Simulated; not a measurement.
Input for the program: R-RI-MP2/aug-cc-pVTZ on CH3NO (SMILES NC=O) with ghost functions, monomers drawn apart or pushed together. Files ending in .json are basis or fitting sets from the Basis Set Exchange.

Input:
```yaml
crystal:
  periodic: [false, false, false]
  atoms:
    - {symbol: N, position_ang: [-0.57073562, 0.86054726, 4.17694246]}
    - {symbol: C, position_ang: [-0.00949305, -0.21921842, 4.76383075]}
    - {symbol: O, position_ang: [0.54245435, -1.12822123, 4.17726759]}
    - {symbol: H, position_ang: [-0.55079509, 0.95754746, 3.17195820]}
    - {symbol: H, position_ang: [-1.01053492, 1.57440984, 4.72989091]}
    - {symbol: H, position_ang: [-0.10024533, -0.20176173, 5.86433265]}
basis:
  gaussian:
    orbitals: aug-cc-pVTZ
    fitting: {mean_field: def2-universal-JKFIT, correlation: aug-cc-pVTZ-RIFIT.json}
    ghost_atoms:
      - {symbol: C, position_ang: [-0.04712003, 0.55655918, -0.60178301]}
      - {symbol: C, position_ang: [0.31038455, -0.19620092, 0.26016653]}
      - {symbol: H, position_ang: [-0.35388448, 1.20804615, -1.38341801]}
      - {symbol: H, position_ang: [0.60596973, -0.83132838, 1.06888205]}
magnetization: {spin_polarized: false}
correlation: {method: mp2, electrons: outside_noble_gas}
scf: {lower_state_search: off}
```

It printed:

```
WARN dft: RAYON_NUM_THREADS=1 ignored (pool sized by the plan → 1); use --threads N
Functional definition: HF
these checks for a lower state are left out or cut short: stability, starts, cluster_reference, orbital_swaps, neighbouring_geometries, increment
integrals: 0.41 GiB planned
469 factors; integrals over basis functions are off by at most 9.6e-1 eV
mean field: 0.67 GiB planned
mean field evaluation 1: about -4595.5745 eV, gradient 4.1e1 eV
mean field evaluation 2: about -4597.6605 eV, gradient 2.7e1 eV
mean field evaluation 4: about -4598.8424 eV, gradient 1.8e0 eV
mean field evaluation 8: about -4598.8532 eV, gradient 2.3e-6 eV
mean field -4598.85318597 eV, -169.0047373696 hartree, gradient 2.3e-6 eV, S^2 0.000000; 0 other end points of the search recorded, 0 dependent functions left out
3 core orbitals not correlated
760 factors; their error is unknown
reference -4598.85318597 eV, -169.0047373696 hartree; 9, 9 occupied and 333, 333 virtual orbitals, 760 factors
second order -16.75953560 eV of doubles, -0.00000000 eV of singles
Total energy: -4615.61272157 eV, -169.6206389431 hartree
Checks for a lower state left out: stability, starts, cluster_reference, orbital_swaps, neighbouring_geometries, increment
```

Self-consistency was reached.

Cost: around 2.2 core-seconds (rough).
